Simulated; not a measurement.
Geometry (Å), basis def2-TZVP:
```xyz
8

C      1.32057     0.24405     0.00357
C      0.02504     0.39748    -0.00626
H      1.77580    -0.75009     0.02216
H      2.00843     1.08317    -0.00602
C     -1.20713    -0.39302    -0.00053
H     -0.98200    -1.46923     0.01807
H     -1.82156    -0.16328     0.87335
H     -1.81155    -0.19163    -0.88828
```

Output of a run of the program:

```
WARN dft: RAYON_NUM_THREADS=4 ignored (pool sized by the plan → 4); use --threads N
Functional definition: PBE0
integrals: 0.03 GiB planned
760 factors; their error is unknown
mean field: 0.45 GiB planned
mean field evaluation 1: about -3180.6010 eV, gradient 3.7e1 eV
mean field evaluation 2: about -3180.5347 eV, gradient 3.6e1 eV
mean field evaluation 4: about -3187.0038 eV, gradient 1.1e0 eV
mean field evaluation 8: about -3187.0115 eV, gradient 1.2e-1 eV
mean field evaluation 16: about -3187.0073 eV, gradient 5.9e-4 eV
mean field -3187.00733891 eV, -117.1203594739 hartree, gradient 1.2e-5 eV, S^2 0.762450; 0 other end points of the search recorded, 0 dependent functions left out
reference -3187.00736660 eV, -117.1203604915 hartree; 12, 11 occupied and 111, 112 virtual orbitals, 760 factors
Total energy: -3187.00736660 eV, -117.1203604915 hartree
```

Task: Write an input that produces this run.

Result: This is not unique; one that fits is 
Input:
```yaml
crystal:
  periodic: [false, false, false]
  atoms:
    - {symbol: C, position_ang: [1.32056975, 0.24404560, 0.00357452]}
    - {symbol: C, position_ang: [0.02503662, 0.39748417, -0.00625528]}
    - {symbol: H, position_ang: [1.77580417, -0.75008802, 0.02216143]}
    - {symbol: H, position_ang: [2.00843188, 1.08316633, -0.00602326]}
    - {symbol: C, position_ang: [-1.20712725, -0.39301893, -0.00053230]}
    - {symbol: H, position_ang: [-0.98200093, -1.46922903, 0.01806834]}
    - {symbol: H, position_ang: [-1.82155905, -0.16328037, 0.87335447]}
    - {symbol: H, position_ang: [-1.81155081, -0.19163398, -0.88828261]}
basis:
  gaussian:
    orbitals: def2-TZVP
hamiltonian:
  xc: {name: PBE0}
magnetization: {spin_polarized: true, initial_magnetization: 1}
```
